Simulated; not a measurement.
# CH5SSi (charge -1): ladder of basis sets, by script

How does the energy of CH5SSi (charge -1) converge with the basis? The task is a ladder of basis sets, for CH5SSi (charge -1). SMILES: CS[SiH2-].

All numbers are computed with the Python package of the program. The levels of theory stand in the script.

**1. Starting point**

Bond lengths: C1–S2 1.806 Å, S2–Si3 2.150 Å, C1–H4 1.094 Å, C1–H5 1.093 Å, C1–H6 1.094 Å, Si3–H7 1.484 Å, Si3–H8 1.484 Å. Angles: C1–S2–Si3 103.2°, S2–C1–H4 110.8°, S2–C1–H5 109.2°, S2–C1–H6 110.8°, H4–C1–H5 108.4°, H4–C1–H6 109.4°, H5–C1–H6 108.4°, S2–Si3–H7 107.3°, S2–Si3–H8 107.3°, H7–Si3–H8 107.7°.

The script holds or builds the structure itself.

**2. Script**

Contents of basis_ch5ssi.py:

```python
"""How the energy of CH5SSi(-) converges with the basis."""

from dataclasses import dataclass

import dft as az


@dataclass(frozen=True)
class Settings:
    level: str = "MP2"
    charge: int = -1


settings = Settings()

geometry_ang = [
    ("C", (1.1456, -0.2418, 0.3404)),
    ("S", (0.3141, 1.3414, 0.0894)),
    ("Si", (-1.6726, 0.7654, -0.4981)),
    ("H", (1.1579, -0.8243, -0.5852)),
    ("H", (2.1795, -0.0599, 0.6465)),
    ("H", (0.6505, -0.8196, 1.126)),
    ("H", (-1.5467, -0.0837, -1.7085)),
    ("H", (-2.2282, -0.0774, 0.5895)),
]
ch5ssi = az.Crystal.molecule()
for symbol, xyz in geometry_ang:
    ch5ssi = ch5ssi.atom(symbol, xyz)

setup = (
    ch5ssi.calculation()
    .correlation(settings.level)
    .charge(settings.charge)
)

energies = {}
for basis in ["cc-pVDZ", "cc-pVTZ"]:
    rep = setup.basis(gaussian=basis).run(threads=1).report
    size = rep["n_frozen"] + rep["n_occupied"][0] + rep["n_virtual"][0]
    energies[basis] = (rep["reference_energy_ev"] / 27.211386246, rep["free_energy_ev"] / 27.211386246)
    print(f"{basis:14s} {size:4d} orbitals  reference {energies[basis][0]:14.6f} Ha  total {energies[basis][1]:14.6f} Ha")

# two-point extrapolation: the basis-set error of the correlation energy falls as X^-3
small, large = (energies[b][1] - energies[b][0] for b in ("cc-pVDZ", "cc-pVTZ"))
limit = (3 ** 3 * large - 2 ** 3 * small) / (3 ** 3 - 2 ** 3)
print(f"correlation energy: {small:.6f} and {large:.6f} Ha, extrapolated {limit:.6f} Ha")
print(f"share caught by the larger set: {100 * large / limit:.1f} %")
```

**3. The input behind the calls**

The package turns the script's settings into the engine's input (first run):

```yaml
crystal:
  periodic: [false, false, false]
  atoms:
    - { symbol: C, position_ang: [1.1456, -0.2418, 0.3404] }
    - { symbol: S, position_ang: [0.3141, 1.3414, 0.0894] }
    - { symbol: Si, position_ang: [-1.6726, 0.7654, -0.4981] }
    - { symbol: H, position_ang: [1.1579, -0.8243, -0.5852] }
    - { symbol: H, position_ang: [2.1795, -0.0599, 0.6465] }
    - { symbol: H, position_ang: [0.6505, -0.8196, 1.126] }
    - { symbol: H, position_ang: [-1.5467, -0.0837, -1.7085] }
    - { symbol: H, position_ang: [-2.2282, -0.0774, 0.5895] }
basis:
  gaussian:
    orbitals: cc-pVDZ
total_charge: -1.0
correlation:
  method: mp2
```

**4. The run**

Launch:

```bash
$ python basis_ch5ssi.py
```

The program printed:

```text
cc-pVDZ          75 orbitals  reference    -727.222734 Ha  total    -727.612703 Ha
cc-pVTZ         168 orbitals  reference    -727.270284 Ha  total    -727.766974 Ha
correlation energy: -0.389970 and -0.496691 Ha, extrapolated -0.541626 Ha
share caught by the larger set: 91.7 %
```

It took 4.9 s on 1 thread of Arm Neoverse V1, shared host; peak memory 0.34 GiB.

**5. Inputs of later runs**

The engine's inputs for the other runs:

Run 2, against run 1:

```diff
@@ -14 +14 @@
-    orbitals: cc-pVDZ
+    orbitals: cc-pVTZ
```

**6. The engine's runs**

One row for each of the 2 runs:

| run | basis | energy (eV) | iterations in all | CPU time (s) |
| --- | --- | --- | --- | --- |
| 1 | cc-pVDZ | -19799.3503 | 11 | 0.83 |
| 2 | cc-pVTZ | -19803.5482 | 16 | 3.6 |

Correlation energies (total less mean field):

| basis | correlation (eV) | share of the last | miss against the last (eV) | CPU time (s) |
| --- | --- | --- | --- | --- |
| cc-pVDZ | -10.612 | 78.5 % | +2.904 | 0.83 |
| cc-pVTZ | -13.516 | 100.0 % | +0.000 | 3.6 |

**7. Results**

```
                       quantity         value
extrapolated correlation energy  -0.541626 Ha
                  runs compared             2
   correlation energy, last run    -13.516 eV
```

What this shows: Against cc-pVDZ: cc-pVTZ -154.3 mHa. The last step alone is -154.27 mHa. From the first set to the last the time grows from 0.8 to 3.6 s. The drop along the ladder measures the basis error, and is no property of the molecule. The geometry is a force-field or estimated start, not a minimum of this method, and the last set is no limit. Much of the fall in a total is atomic energy, which cancels in bond and reaction energies. Inner cores stay frozen, so this is valence correlation. For Al to Cl the sets with a tight d function, cc-pV(X+d)Z, are usual. An extrapolation from small basis sets is rough. Anions want diffuse functions, which this basis lacks.
